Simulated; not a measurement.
Basis-set extrapolation for C2H3NO (`NC=C=O`) (PBE0-D4/def2-TZVP geometry, frozen core, the Gaussian-basis code of the program). Multiplicity 1, RHF reference.

```json
{"": "HF", "def2-TZVPP": "-206.828469", "def2-QZVPP": "-206.837766"}
{"": "MP2 correlation", "def2-TZVPP": "-0.744794", "def2-QZVPP": "-0.798051"}
{"": "CCSD(T) correlation", "def2-TZVPP": "-0.792140", "def2-QZVPP": "not run"}
```

Energies in hartree. Use E(X) = E(∞) + A·exp(−7.88·√X) for Hartree–Fock and E(X) = E(∞) + B·X^(−2.97) for correlation, with X = 3 and 4, and add CCSD(T) minus MP2 of the smaller set to the MP2 limit.

Q: What is the CCSD(T) energy at the basis-set limit?

A: HF limit: -206.837766 + (-0.009297) × 0.13774 = -206.83905. MP2 limit: -0.798051 + (-0.053257) × 0.74074 = -0.83750. Higher-order term: -0.792140 − (-0.744794) = -0.04735. Total: -207.72390 hartree, 271.2 kJ/mol below CCSD(T)/def2-TZVPP.

Wall times of runs on this molecule (7 atoms): PBE0-D4/def2-TZVPP single point, 1.4 s; PBE0-D4/def2-TZVP vibrational analysis, 47 s. They ran on 2 threads of Arm Neoverse V2. The hosts were shared, so the times are rough. The program was a development build.
